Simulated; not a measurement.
# O2+ (quartet): the potential curve near its minimum, part 2 of 3

Aim: the potential curve near its minimum, for O2+ (quartet), with the cost of each level. Charge +1. Spin multiplicity 4.

Gaussian bases.

### 23 Bond length 1.2379 Å, r2SCAN-D4/def2-QZVPP

File input.yaml:

```yaml
crystal:
  periodic: [false, false, false]
  atoms:
    - { symbol: O, position_ang: [0.0, 0.0, 0.0] }
    - { symbol: O, position_ang: [0.0, 0.0, 1.2379] }
magnetization:
  spin_polarized: true
  initial_magnetization: 3
total_charge: 1
basis:
  gaussian: { orbitals: def2-QZVPP.json }
hamiltonian:
  xc: r2scan
  dispersion: d4
```

The run is started by

```console
$ dft run input.yaml --threads 2 --pin off --max-ram 5120MiB --backend cpu --events-out ev --progress --plain --runs-dir out
```

The log of the run, shortened:

```text
Warning: RAYON_NUM_THREADS=2 ignored (pool sized by the plan → 2); use --threads N
[...]
Functional definition: r2SCAN
[...]
356 factors; their error is unknown
[...]
mean field -4074.34066079 eV, -149.7292575969 hartree, gradient 1.6e-5 eV, S^2 3.762906; 1 other end points of the search recorded, 0 dependent functions left out
reference -4074.34066652 eV, -149.7292578073 hartree; 9, 6 occupied and 105, 108 virtual orbitals, 356 factors
Total energy: -4074.34179186 eV, -149.7292991628 hartree
```

Run time: 3 s. Hardware: 2 threads of Intel Xeon at 2.50GHz (Skylake/Cascade Lake), shared host; peak memory 0.15 GiB.

### 24 Bond length 1.285 Å, r2SCAN-D4/def2-QZVPP

input.yaml, as its differences from that of step 23:

```diff
@@ -4,3 +4,3 @@
     - { symbol: O, position_ang: [0.0, 0.0, 0.0] }
-    - { symbol: O, position_ang: [0.0, 0.0, 1.2379] }
+    - { symbol: O, position_ang: [0.0, 0.0, 1.285] }
 magnetization:
```

The run is started by

```console
$ dft run input.yaml --threads 2 --pin off --max-ram 5120MiB --backend cpu --events-out ev --progress --plain --runs-dir out
```

The log of the run, shortened:

```text
Warning: RAYON_NUM_THREADS=2 ignored (pool sized by the plan → 2); use --threads N
[...]
Functional definition: r2SCAN
[...]
356 factors; their error is unknown
[...]
mean field -4074.61859704 eV, -149.7394715656 hartree, gradient 1.6e-5 eV, S^2 3.763119; 2 other end points of the search recorded, 0 dependent functions left out
reference -4074.61860282 eV, -149.7394717780 hartree; 9, 6 occupied and 105, 108 virtual orbitals, 356 factors
Total energy: -4074.61972808 eV, -149.7395131305 hartree
```

It took 3.5 s on 2 threads of Intel Xeon at 2.50GHz (Skylake/Cascade Lake), shared host; peak memory 0.15 GiB.

### 25 Bond length 1.3186 Å, r2SCAN-D4/def2-QZVPP

input.yaml, as its differences from that of step 24:

```diff
@@ -4,3 +4,3 @@
     - { symbol: O, position_ang: [0.0, 0.0, 0.0] }
-    - { symbol: O, position_ang: [0.0, 0.0, 1.285] }
+    - { symbol: O, position_ang: [0.0, 0.0, 1.3186] }
 magnetization:
```

The run is started by

```console
$ dft run input.yaml --threads 2 --pin off --max-ram 5120MiB --backend cpu --events-out ev --progress --plain --runs-dir out
```

The log of the run, shortened:

```text
Warning: RAYON_NUM_THREADS=2 ignored (pool sized by the plan → 2); use --threads N
[...]
Functional definition: r2SCAN
[...]
356 factors; their error is unknown
[...]
mean field -4074.72634033 eV, -149.7434310585 hartree, gradient 1.6e-5 eV, S^2 3.763198; 1 other end points of the search recorded, 0 dependent functions left out
reference -4074.72634615 eV, -149.7434312724 hartree; 9, 6 occupied and 105, 108 virtual orbitals, 356 factors
Total energy: -4074.72747137 eV, -149.7434726235 hartree
```

It took 3.4 s on 2 threads of Intel Xeon at 2.50GHz (Skylake/Cascade Lake), shared host; peak memory 0.15 GiB.

### 26 Bond length 1.3455 Å, r2SCAN-D4/def2-QZVPP

input.yaml, as its differences from that of step 25:

```diff
@@ -4,3 +4,3 @@
     - { symbol: O, position_ang: [0.0, 0.0, 0.0] }
-    - { symbol: O, position_ang: [0.0, 0.0, 1.3186] }
+    - { symbol: O, position_ang: [0.0, 0.0, 1.3455] }
 magnetization:
```

The run is started by

```console
$ dft run input.yaml --threads 2 --pin off --max-ram 5120MiB --backend cpu --events-out ev --progress --plain --runs-dir out
```

The log of the run, shortened:

```text
Warning: RAYON_NUM_THREADS=2 ignored (pool sized by the plan → 2); use --threads N
[...]
Functional definition: r2SCAN
[...]
356 factors; their error is unknown
[...]
mean field -4074.76872346 eV, -149.7449886097 hartree, gradient 1.6e-5 eV, S^2 3.763220; 2 other end points of the search recorded, 0 dependent functions left out
reference -4074.76872931 eV, -149.7449888248 hartree; 9, 6 occupied and 105, 108 virtual orbitals, 356 factors
Total energy: -4074.76985452 eV, -149.7450301755 hartree
```

Wall time 4.1 s (2 threads of Intel Xeon at 2.50GHz (Skylake/Cascade Lake), shared host); peak memory 0.15 GiB.

### 27 Bond length 1.3791 Å, r2SCAN-D4/def2-QZVPP

input.yaml, as its differences from that of step 26:

```diff
@@ -4,3 +4,3 @@
     - { symbol: O, position_ang: [0.0, 0.0, 0.0] }
-    - { symbol: O, position_ang: [0.0, 0.0, 1.3455] }
+    - { symbol: O, position_ang: [0.0, 0.0, 1.3791] }
 magnetization:
```

The run is started by

```console
$ dft run input.yaml --threads 2 --pin off --max-ram 5120MiB --backend cpu --events-out ev --progress --plain --runs-dir out
```

The log of the run, shortened:

```text
Warning: RAYON_NUM_THREADS=2 ignored (pool sized by the plan → 2); use --threads N
[...]
Functional definition: r2SCAN
[...]
356 factors; their error is unknown
[...]
mean field -4074.77619049 eV, -149.7452630180 hartree, gradient 1.3e-5 eV, S^2 3.763203; 1 other end points of the search recorded, 0 dependent functions left out
reference -4074.77619639 eV, -149.7452632347 hartree; 9, 6 occupied and 105, 108 virtual orbitals, 356 factors
Total energy: -4074.77732162 eV, -149.7453045864 hartree
```

Run time: 3.6 s. Hardware: 2 threads of Intel Xeon at 2.50GHz (Skylake/Cascade Lake), shared host; peak memory 0.15 GiB.

### 28 Bond length 1.4195 Å, r2SCAN-D4/def2-QZVPP

input.yaml, as its differences from that of step 27:

```diff
@@ -4,3 +4,3 @@
     - { symbol: O, position_ang: [0.0, 0.0, 0.0] }
-    - { symbol: O, position_ang: [0.0, 0.0, 1.3791] }
+    - { symbol: O, position_ang: [0.0, 0.0, 1.4195] }
 magnetization:
```

The run is started by

```console
$ dft run input.yaml --threads 2 --pin off --max-ram 5120MiB --backend cpu --events-out ev --progress --plain --runs-dir out
```

The log of the run, shortened:

```text
Warning: RAYON_NUM_THREADS=2 ignored (pool sized by the plan → 2); use --threads N
[...]
Functional definition: r2SCAN
[...]
356 factors; their error is unknown
[...]
mean field -4074.73042466 eV, -149.7435811549 hartree, gradient 1.4e-5 eV, S^2 3.763125; 1 other end points of the search recorded, 0 dependent functions left out
reference -4074.73043061 eV, -149.7435813735 hartree; 9, 6 occupied and 105, 108 virtual orbitals, 356 factors
Total energy: -4074.73155595 eV, -149.7436227290 hartree
```

It took 3 s on 2 threads of Intel Xeon at 2.50GHz (Skylake/Cascade Lake), shared host; peak memory 0.15 GiB.

### 29 Bond length 1.4666 Å, r2SCAN-D4/def2-QZVPP

input.yaml, as its differences from that of step 28:

```diff
@@ -4,3 +4,3 @@
     - { symbol: O, position_ang: [0.0, 0.0, 0.0] }
-    - { symbol: O, position_ang: [0.0, 0.0, 1.4195] }
+    - { symbol: O, position_ang: [0.0, 0.0, 1.4666] }
 magnetization:
```

The run is started by

```console
$ dft run input.yaml --threads 2 --pin off --max-ram 5120MiB --backend cpu --events-out ev --progress --plain --runs-dir out
```

The log of the run, shortened:

```text
Warning: RAYON_NUM_THREADS=2 ignored (pool sized by the plan → 2); use --threads N
[...]
Functional definition: r2SCAN
[...]
356 factors; their error is unknown
[...]
mean field -4074.61803401 eV, -149.7394508744 hartree, gradient 1.6e-5 eV, S^2 3.762973; 1 other end points of the search recorded, 0 dependent functions left out
reference -4074.61804002 eV, -149.7394510953 hartree; 9, 6 occupied and 105, 108 virtual orbitals, 356 factors
Total energy: -4074.61916560 eV, -149.7394924598 hartree
```

Wall time 3.3 s (2 threads of Intel Xeon at 2.50GHz (Skylake/Cascade Lake), shared host); peak memory 0.15 GiB.

### 30 Bond length 1.5339 Å, r2SCAN-D4/def2-QZVPP

input.yaml, as its differences from that of step 29:

```diff
@@ -4,3 +4,3 @@
     - { symbol: O, position_ang: [0.0, 0.0, 0.0] }
-    - { symbol: O, position_ang: [0.0, 0.0, 1.4666] }
+    - { symbol: O, position_ang: [0.0, 0.0, 1.5339] }
 magnetization:
```

The run is started by

```console
$ dft run input.yaml --threads 2 --pin off --max-ram 5120MiB --backend cpu --events-out ev --progress --plain --runs-dir out
```

The log of the run, shortened:

```text
Warning: RAYON_NUM_THREADS=2 ignored (pool sized by the plan → 2); use --threads N
[...]
Functional definition: r2SCAN
[...]
356 factors; their error is unknown
[...]
mean field -4074.37785189 eV, -149.7306243445 hartree, gradient 1.7e-5 eV, S^2 3.762683; 1 other end points of the search recorded, 0 dependent functions left out
reference -4074.37785799 eV, -149.7306245688 hartree; 9, 6 occupied and 105, 108 virtual orbitals, 356 factors
Total energy: -4074.37898416 eV, -149.7306659545 hartree
```

Run time: 3.1 s. Hardware: 2 threads of Intel Xeon at 2.50GHz (Skylake/Cascade Lake), shared host; peak memory 0.15 GiB.

### 31 Bond length 1.184 Å, B3LYP-D4/def2-QZVPP

File input.yaml:

```yaml
crystal:
  periodic: [false, false, false]
  atoms:
    - { symbol: O, position_ang: [0.0, 0.0, 0.0] }
    - { symbol: O, position_ang: [0.0, 0.0, 1.184] }
magnetization:
  spin_polarized: true
  initial_magnetization: 3
total_charge: 1
basis:
  gaussian: { orbitals: def2-QZVPP.json }
hamiltonian:
  xc: { name: B3LYP }
  dispersion: d4
```

The run is started by

```console
$ dft run input.yaml --threads 2 --pin off --max-ram 5120MiB --backend cpu --events-out ev --progress --plain --runs-dir out
```

The log of the run, shortened:

```text
Warning: RAYON_NUM_THREADS=2 ignored (pool sized by the plan → 2); use --threads N
[...]
Functional definition: B3LYP
[...]
356 factors; their error is unknown
[...]
mean field -4075.33599797 eV, -149.7658355635 hartree, gradient 6.2e-6 eV, S^2 3.758544; 1 other end points of the search recorded, 0 dependent functions left out
reference -4075.33611742 eV, -149.7658399532 hartree; 9, 6 occupied and 105, 108 virtual orbitals, 356 factors
Total energy: -4075.34407832 eV, -149.7661325108 hartree
```

Wall time 1.4 s (2 threads of Intel Xeon at 2.50GHz (Skylake/Cascade Lake), shared host); peak memory 0.14 GiB.

### 32 Bond length 1.2379 Å, B3LYP-D4/def2-QZVPP

input.yaml, as its differences from that of step 31:

```diff
@@ -4,3 +4,3 @@
     - { symbol: O, position_ang: [0.0, 0.0, 0.0] }
-    - { symbol: O, position_ang: [0.0, 0.0, 1.184] }
+    - { symbol: O, position_ang: [0.0, 0.0, 1.2379] }
 magnetization:
```

The run is started by

```console
$ dft run input.yaml --threads 2 --pin off --max-ram 5120MiB --backend cpu --events-out ev --progress --plain --runs-dir out
```

The log of the run, shortened:

```text
Warning: RAYON_NUM_THREADS=2 ignored (pool sized by the plan → 2); use --threads N
[...]
Functional definition: B3LYP
[...]
356 factors; their error is unknown
[...]
mean field -4075.88453647 eV, -149.7859939815 hartree, gradient 8.5e-6 eV, S^2 3.758899; 1 other end points of the search recorded, 0 dependent functions left out
reference -4075.88465719 eV, -149.7859984179 hartree; 9, 6 occupied and 105, 108 virtual orbitals, 356 factors
Total energy: -4075.89261564 eV, -149.7862908854 hartree
```

Run time: 1.4 s. Hardware: 2 threads of Intel Xeon at 2.50GHz (Skylake/Cascade Lake), shared host; peak memory 0.13 GiB.

### 33 Bond length 1.285 Å, B3LYP-D4/def2-QZVPP

input.yaml, as its differences from that of step 32:

```diff
@@ -4,3 +4,3 @@
     - { symbol: O, position_ang: [0.0, 0.0, 0.0] }
-    - { symbol: O, position_ang: [0.0, 0.0, 1.2379] }
+    - { symbol: O, position_ang: [0.0, 0.0, 1.285] }
 magnetization:
```

The run is started by

```console
$ dft run input.yaml --threads 2 --pin off --max-ram 5120MiB --backend cpu --events-out ev --progress --plain --runs-dir out
```

The log of the run, shortened:

```text
Warning: RAYON_NUM_THREADS=2 ignored (pool sized by the plan → 2); use --threads N
[...]
Functional definition: B3LYP
[...]
356 factors; their error is unknown
[...]
mean field -4076.15707115 eV, -149.7960094461 hartree, gradient 1.1e-5 eV, S^2 3.759131; 0 other end points of the search recorded, 0 dependent functions left out
reference -4076.15719309 eV, -149.7960139275 hartree; 9, 6 occupied and 105, 108 virtual orbitals, 356 factors
Total energy: -4076.16514909 eV, -149.7963063050 hartree
```

Wall time 1.4 s (2 threads of Intel Xeon at 2.50GHz (Skylake/Cascade Lake), shared host); peak memory 0.13 GiB.

### 34 Bond length 1.3186 Å, B3LYP-D4/def2-QZVPP

input.yaml, as its differences from that of step 33:

```diff
@@ -4,3 +4,3 @@
     - { symbol: O, position_ang: [0.0, 0.0, 0.0] }
-    - { symbol: O, position_ang: [0.0, 0.0, 1.285] }
+    - { symbol: O, position_ang: [0.0, 0.0, 1.3186] }
 magnetization:
```

The run is started by

```console
$ dft run input.yaml --threads 2 --pin off --max-ram 5120MiB --backend cpu --events-out ev --progress --plain --runs-dir out
```

The log of the run, shortened:

```text
Warning: RAYON_NUM_THREADS=2 ignored (pool sized by the plan → 2); use --threads N
[...]
Functional definition: B3LYP
[...]
356 factors; their error is unknown
[...]
mean field -4076.26124248 eV, -149.7998376720 hartree, gradient 1.2e-5 eV, S^2 3.759254; 0 other end points of the search recorded, 0 dependent functions left out
reference -4076.26136536 eV, -149.7998421879 hartree; 9, 6 occupied and 105, 108 virtual orbitals, 356 factors
Total energy: -4076.26931950 eV, -149.8001344970 hartree
```

Wall time 1.1 s (2 threads of Intel Xeon at 2.50GHz (Skylake/Cascade Lake), shared host); peak memory 0.13 GiB.

### 35 Bond length 1.3455 Å, B3LYP-D4/def2-QZVPP

input.yaml, as its differences from that of step 34:

```diff
@@ -4,3 +4,3 @@
     - { symbol: O, position_ang: [0.0, 0.0, 0.0] }
-    - { symbol: O, position_ang: [0.0, 0.0, 1.3186] }
+    - { symbol: O, position_ang: [0.0, 0.0, 1.3455] }
 magnetization:
```

The run is started by

```console
$ dft run input.yaml --threads 2 --pin off --max-ram 5120MiB --backend cpu --events-out ev --progress --plain --runs-dir out
```

The log of the run, shortened:

```text
Warning: RAYON_NUM_THREADS=2 ignored (pool sized by the plan → 2); use --threads N
[...]
Functional definition: B3LYP
[...]
356 factors; their error is unknown
[...]
mean field -4076.30087291 eV, -149.8012940634 hartree, gradient 1.7e-6 eV, S^2 3.759330; 0 other end points of the search recorded, 0 dependent functions left out
reference -4076.30099658 eV, -149.8012986082 hartree; 9, 6 occupied and 105, 108 virtual orbitals, 356 factors
Total energy: -4076.30894921 eV, -149.8015908619 hartree
```

It took 1.4 s on 2 threads of Intel Xeon at 2.50GHz (Skylake/Cascade Lake), shared host; peak memory 0.13 GiB.

### 36 Bond length 1.3791 Å, B3LYP-D4/def2-QZVPP

input.yaml, as its differences from that of step 35:

```diff
@@ -4,3 +4,3 @@
     - { symbol: O, position_ang: [0.0, 0.0, 0.0] }
-    - { symbol: O, position_ang: [0.0, 0.0, 1.3455] }
+    - { symbol: O, position_ang: [0.0, 0.0, 1.3791] }
 magnetization:
```

The run is started by

```console
$ dft run input.yaml --threads 2 --pin off --max-ram 5120MiB --backend cpu --events-out ev --progress --plain --runs-dir out
```

The log of the run, shortened:

```text
Warning: RAYON_NUM_THREADS=2 ignored (pool sized by the plan → 2); use --threads N
[...]
Functional definition: B3LYP
[...]
356 factors; their error is unknown
[...]
mean field -4076.30496667 eV, -149.8014445065 hartree, gradient 1.4e-5 eV, S^2 3.759400; 0 other end points of the search recorded, 0 dependent functions left out
reference -4076.30509136 eV, -149.8014490888 hartree; 9, 6 occupied and 105, 108 virtual orbitals, 356 factors
Total energy: -4076.31304214 eV, -149.8017412744 hartree
```

Run time: 1.3 s. Hardware: 2 threads of Intel Xeon at 2.50GHz (Skylake/Cascade Lake), shared host; peak memory 0.13 GiB.

### 37 Bond length 1.4195 Å, B3LYP-D4/def2-QZVPP

input.yaml, as its differences from that of step 36:

```diff
@@ -4,3 +4,3 @@
     - { symbol: O, position_ang: [0.0, 0.0, 0.0] }
-    - { symbol: O, position_ang: [0.0, 0.0, 1.3791] }
+    - { symbol: O, position_ang: [0.0, 0.0, 1.4195] }
 magnetization:
```

The run is started by

```console
$ dft run input.yaml --threads 2 --pin off --max-ram 5120MiB --backend cpu --events-out ev --progress --plain --runs-dir out
```

The log of the run, shortened:

```text
Warning: RAYON_NUM_THREADS=2 ignored (pool sized by the plan → 2); use --threads N
[...]
Functional definition: B3LYP
[...]
356 factors; their error is unknown
[...]
mean field -4076.25519555 eV, -149.7996154513 hartree, gradient 1.6e-5 eV, S^2 3.759453; 0 other end points of the search recorded, 0 dependent functions left out
reference -4076.25532150 eV, -149.7996200801 hartree; 9, 6 occupied and 105, 108 virtual orbitals, 356 factors
Total energy: -4076.26327019 eV, -149.7999121891 hartree
```

Run time: 1.5 s. Hardware: 2 threads of Intel Xeon at 2.50GHz (Skylake/Cascade Lake), shared host; peak memory 0.13 GiB.

### 38 Bond length 1.4666 Å, B3LYP-D4/def2-QZVPP

input.yaml, as its differences from that of step 37:

```diff
@@ -4,3 +4,3 @@
     - { symbol: O, position_ang: [0.0, 0.0, 0.0] }
-    - { symbol: O, position_ang: [0.0, 0.0, 1.4195] }
+    - { symbol: O, position_ang: [0.0, 0.0, 1.4666] }
 magnetization:
```

The run is started by

```console
$ dft run input.yaml --threads 2 --pin off --max-ram 5120MiB --backend cpu --events-out ev --progress --plain --runs-dir out
```

The log of the run, shortened:

```text
Warning: RAYON_NUM_THREADS=2 ignored (pool sized by the plan → 2); use --threads N
[...]
Functional definition: B3LYP
[...]
356 factors; their error is unknown
[...]
mean field -4076.13810556 eV, -149.7953124737 hartree, gradient 1.9e-5 eV, S^2 3.759483; 0 other end points of the search recorded, 0 dependent functions left out
reference -4076.13823303 eV, -149.7953171581 hartree; 9, 6 occupied and 105, 108 virtual orbitals, 356 factors
Total energy: -4076.14617954 eV, -149.7956091869 hartree
```

Wall time 1.2 s (2 threads of Intel Xeon at 2.50GHz (Skylake/Cascade Lake), shared host); peak memory 0.13 GiB.

### 39 Bond length 1.5339 Å, B3LYP-D4/def2-QZVPP

input.yaml, as its differences from that of step 38:

```diff
@@ -4,3 +4,3 @@
     - { symbol: O, position_ang: [0.0, 0.0, 0.0] }
-    - { symbol: O, position_ang: [0.0, 0.0, 1.4666] }
+    - { symbol: O, position_ang: [0.0, 0.0, 1.5339] }
 magnetization:
```

The run is started by

```console
$ dft run input.yaml --threads 2 --pin off --max-ram 5120MiB --backend cpu --events-out ev --progress --plain --runs-dir out
```

The log of the run, shortened:

```text
Warning: RAYON_NUM_THREADS=2 ignored (pool sized by the plan → 2); use --threads N
[...]
Functional definition: B3LYP
[...]
356 factors; their error is unknown
[...]
mean field -4075.89105894 eV, -149.7862336780 hartree, gradient 2.5e-5 eV, S^2 3.759485; 0 other end points of the search recorded, 0 dependent functions left out
reference -4075.89118860 eV, -149.7862384428 hartree; 9, 6 occupied and 105, 108 virtual orbitals, 356 factors
Total energy: -4075.89913225 eV, -149.7865303666 hartree
```

Run time: 1.2 s. Hardware: 2 threads of Intel Xeon at 2.50GHz (Skylake/Cascade Lake), shared host; peak memory 0.13 GiB.

### 40 Bond length 1.184 Å, CCSD(T)/def2-QZVPP

File input.yaml:

```yaml
crystal:
  periodic: [false, false, false]
  atoms:
    - { symbol: O, position_ang: [0.0, 0.0, 0.0] }
    - { symbol: O, position_ang: [0.0, 0.0, 1.184] }
magnetization:
  spin_polarized: true
  initial_magnetization: 3
total_charge: 1
basis:
  gaussian: { orbitals: def2-QZVPP.json }
correlation:
  method: ccsd_t
scf:
  omitted_lower_state_checks: [cluster_reference]
```

The run is started by

```console
$ dft run input.yaml --threads 2 --pin off --max-ram 5120MiB --backend cpu --events-out ev --progress --plain --runs-dir out
```

The log of the run, shortened:

```text
Warning: RAYON_NUM_THREADS=2 ignored (pool sized by the plan → 2); use --threads N
[...]
Functional definition: HF
[...]
739 factors; integrals over basis functions are off by at most 1.2e-3 eV
[...]
mean field -4058.84565044 eV, -149.1598264693 hartree, gradient 1.9e-6 eV, S^2 3.782512; 7 other end points of the search recorded, 0 dependent functions left out
2 core orbitals not correlated: weight in the atoms' cores, before any rotation towards them, 1.000 or more for the frozen orbitals, at most 0.000 for the correlated occupied ones
reference -4058.84565044 eV, -149.1598264693 hartree; 7, 4 occupied and 105, 108 virtual orbitals, 739 factors
second order -9.70321804 eV of doubles, -0.00000000 eV of singles
cycle   1  -9.99158290 eV  change   -2.9e-1 eV  update   5.2e-2
[...]
cycle   9  -10.27443647 eV  change    9.0e-6 eV  update   8.0e-6
perturbative correction -0.33315679 eV, -0.0122432862 hartree
Total energy: -4069.45324370 eV, -149.5496483315 hartree
Checks for a lower state left out: cluster_reference
```

It took 12 s on 2 threads of Intel Xeon at 2.50GHz (Skylake/Cascade Lake), shared host; peak memory 0.71 GiB.

### 41 Bond length 1.2379 Å, CCSD(T)/def2-QZVPP

input.yaml, as its differences from that of step 40:

```diff
@@ -4,3 +4,3 @@
     - { symbol: O, position_ang: [0.0, 0.0, 0.0] }
-    - { symbol: O, position_ang: [0.0, 0.0, 1.184] }
+    - { symbol: O, position_ang: [0.0, 0.0, 1.2379] }
 magnetization:
```

The run is started by

```console
$ dft run input.yaml --threads 2 --pin off --max-ram 5120MiB --backend cpu --events-out ev --progress --plain --runs-dir out
```

The log of the run, shortened:

```text
Warning: RAYON_NUM_THREADS=2 ignored (pool sized by the plan → 2); use --threads N
[...]
Functional definition: HF
[...]
739 factors; integrals over basis functions are off by at most 9.5e-4 eV
[...]
mean field -4059.17904416 eV, -149.1720784624 hartree, gradient 1.2e-6 eV, S^2 3.784960; 8 other end points of the search recorded, 0 dependent functions left out
2 core orbitals not correlated: weight in the atoms' cores, before any rotation towards them, 1.000 or more for the frozen orbitals, at most 0.000 for the correlated occupied ones
reference -4059.17904416 eV, -149.1720784624 hartree; 7, 4 occupied and 105, 108 virtual orbitals, 739 factors
second order -9.89721521 eV of doubles, -0.00000000 eV of singles
cycle   1  -10.13470166 eV  change   -2.4e-1 eV  update   5.7e-2
[...]
cycle  10  -10.45133722 eV  change   -5.6e-6 eV  update   3.4e-6
perturbative correction -0.36740083 eV, -0.0135017313 hartree
Total energy: -4069.99778220 eV, -149.5696597523 hartree
Checks for a lower state left out: cluster_reference
```

Run time: 14 s. Hardware: 2 threads of Intel Xeon at 2.50GHz (Skylake/Cascade Lake), shared host; peak memory 0.71 GiB.

(Continued in part 3 of 3.)
